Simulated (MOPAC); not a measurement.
# PM6-DH2 (electric field (0, 0, -0.5) V/angstrom) run of CH3BO (B(CO)H3)

Aim: the electrostatic solvation energy at fixed shape (COSMO, toluene) of CH3BO (B(CO)H3) at PM6-DH2 (electric field (0, 0, -0.5) V/angstrom), from 2 runs. 

Program for the calculation: MOPAC 23.2.5.

**1. The system as given**

CH3BO has 6 atoms, charge 0, and is taken as a singlet. As SMILES, `[H]B([H])([H])<-[C-]#[O+]`. The shape is that of a GFN2-xTB optimisation.

Bond lengths: B1–C2 1.474 Å, C2–O3 1.142 Å, B1–H4 1.187 Å, B1–H5 1.186 Å, B1–H6 1.187 Å. Angles: B1–C2–O3 178.9°, C2–B1–H4 105.5°, C2–B1–H5 107.4°, C2–B1–H6 105.7°, H4–B1–H5 112.6°, H4–B1–H6 112.5°, H5–B1–H6 112.6°.

**2. The charge distribution at PM6-DH2 (electric field (0, 0, -0.5) V/angstrom)**

mol.mop

```
PM6-DH2 FIELD=(0,0,-0.5) SCFCRT=1D-9 CHARGE=0 SUPER PRTINT 1SCF AUX(PRECISION=6) THREADS=1
job CH3BO
[H]B([H])([H])<-[C-]#[O+]
B     -0.013250 1     0.005270 1    -0.516110 1
C      0.011910 1     0.007900 1     0.957520 1
O      0.044170 1    -0.008430 1     2.099160 1
H      1.125420 1     0.004210 1    -0.852220 1
H     -0.589380 1     0.982500 1    -0.862300 1
H     -0.578870 1    -0.991440 1    -0.826050 1
```

The run is started by

```bash
$ mopac mol.mop
```

mol.out:

```text
MOPAC v23.2.5
PM6-DH2 CALCULATION RESULTS
[...]
           Empirical Formula: C H3 O B  =     6 atoms
      MOLECULAR POINT GROUP   :   C3v
[...]
     SCF FIELD WAS ACHIEVED
[...]
          FINAL HEAT OF FORMATION =        -35.52470 KCAL/MOL =    -148.63536 KJ/MOL
          COSMO AREA              =         81.09 SQUARE ANGSTROMS
          COSMO VOLUME            =         62.80 CUBIC ANGSTROMS
          IONIZATION POTENTIAL    =         11.973793 EV
          HOMO LUMO ENERGIES (EV) =        -11.974 -0.293
          NO. OF FILLED LEVELS    =          8
          MOLECULAR WEIGHT        =         41.8441         POINT GROUP:  C3v
[...]
                             CARTESIAN COORDINATES
   1    B       -0.013250000     0.005270000    -0.516110000
   2    C        0.011910000     0.007900000     0.957520000
   3    O        0.044170000    -0.008430000     2.099160000
   4    H        1.125420000     0.004210000    -0.852220000
   5    H       -0.589380000     0.982500000    -0.862300000
   6    H       -0.578870000    -0.991440000    -0.826050000
[...]
              NET ATOMIC CHARGES AND DIPOLE CONTRIBUTIONS
  ATOM NO.   TYPE          CHARGE      No. of ELECS.   s-Pop       p-Pop
    1          B          -0.925438        3.9254     1.09489     2.83055
    2          C           0.593396        3.4066     1.27355     2.13305
    3          O          -0.106899        6.1069     1.82971     4.27719
    4          H           0.145047        0.8550     0.85495
    5          H           0.147663        0.8523     0.85234
    6          H           0.146230        0.8538     0.85377
 DIPOLE           X         Y         Z       TOTAL
 POINT-CHG.     0.030     0.007     2.160     2.160
 HYBRID         0.029    -0.010     1.177     1.177
 SUM            0.059    -0.003     3.337     3.337
[...]
 * JOB ENDED NORMALLY *
[...]
```

Wall time 0.04 s (1 thread of Intel Xeon Platinum 8488C (Sapphire Rapids), shared host).

Atomic charges (e):

```tsv
atom	program's own
B1	-0.925
C2	+0.593
O3	-0.107
H4	+0.145
H5	+0.148
H6	+0.146
```

**3. Energy and one-electron properties at PM6-DH2 (COSMO toluene, electric field (0, 0, -0.5) V/angstrom)**

run.mop

```
PM6-DH2 PRTINT EPS=2.37 SUPER SCFCRT=1D-9 1SCF FIELD=(0,0,-0.5) AUX(PRECISION=9) THREADS=1
B(CO)H3, PM6-DH2

B     -0.013250 1     0.005270 1    -0.516110 1
C      0.011910 1     0.007900 1     0.957520 1
O      0.044170 1    -0.008430 1     2.099160 1
H      1.125420 1     0.004210 1    -0.852220 1
H     -0.589380 1     0.982500 1    -0.862300 1
H     -0.578870 1    -0.991440 1    -0.826050 1
```

The run is started by

```bash
$ mopac run.mop
```

run.out:

```text
MOPAC v23.2.5
PM6-DH2 CALCULATION RESULTS
[...]
           Empirical Formula: C H3 O B  =     6 atoms
      MOLECULAR POINT GROUP   :   C3v
[...]
     SCF FIELD WAS ACHIEVED
[...]
          FINAL HEAT OF FORMATION =        -39.17033 KCAL/MOL =    -163.88868 KJ/MOL
          VAN DER WAALS AREA      =         81.09 SQUARE ANGSTROMS
          DIELECTRIC ENERGY       =         -0.17253 EV
          COSMO AREA              =         81.09 SQUARE ANGSTROMS
          COSMO VOLUME            =         62.80 CUBIC ANGSTROMS
          IONIZATION POTENTIAL    =         12.140045 EV
          HOMO LUMO ENERGIES (EV) =        -12.140 -0.082
          NO. OF FILLED LEVELS    =          8
          MOLECULAR WEIGHT        =         41.8441         POINT GROUP:  C3v
[...]
                             CARTESIAN COORDINATES
   1    B       -0.013250000     0.005270000    -0.516110000
   2    C        0.011910000     0.007900000     0.957520000
   3    O        0.044170000    -0.008430000     2.099160000
   4    H        1.125420000     0.004210000    -0.852220000
   5    H       -0.589380000     0.982500000    -0.862300000
   6    H       -0.578870000    -0.991440000    -0.826050000
[...]
              NET ATOMIC CHARGES AND DIPOLE CONTRIBUTIONS
  ATOM NO.   TYPE          CHARGE      No. of ELECS.   s-Pop       p-Pop
    1          B          -0.954228        3.9542     1.09400     2.86022
    2          C           0.605376        3.3946     1.26077     2.13385
    3          O          -0.073702        6.0737     1.83105     4.24265
    4          H           0.139763        0.8602     0.86024
    5          H           0.141800        0.8582     0.85820
    6          H           0.140991        0.8590     0.85901
 DIPOLE           X         Y         Z       TOTAL
 POINT-CHG.     0.042     0.002     2.688     2.688
 HYBRID         0.027    -0.007     1.144     1.145
 SUM            0.069    -0.005     3.832     3.833
[...]
 * JOB ENDED NORMALLY *
[...]
```

Run time: 0.04 s. Hardware: 1 thread of Intel Xeon Platinum 8488C (Sapphire Rapids), shared host.

Atomic charges (e):

```tsv
atom	program's own
B1	-0.954
C2	+0.605
O3	-0.074
H4	+0.140
H5	+0.142
H6	+0.141
```

**4. Results**

At PM6-DH2 (electric field (0, 0, -0.5) V/angstrom):

| quantity | value |
| --- | --- |
| gas phase: dipole moment | 3.34 D |
| gas phase: HOMO–LUMO gap | 11.68 eV |
| gas phase: heat of formation | -35.5 kcal/mol |
| COSMO, toluene: dipole moment | 3.83 D |
| COSMO, toluene: HOMO–LUMO gap | 12.06 eV |
| COSMO, toluene: heat of formation | -39.2 kcal/mol |
| energy change from gas to solvent at fixed shape | -0.158 eV |

In words: The solvent model (COSMO, toluene) lowers the energy by 0.16 eV (−3.6 kcal/mol) at the same shape. It holds the electrostatic part alone, without cavity or dispersion terms.
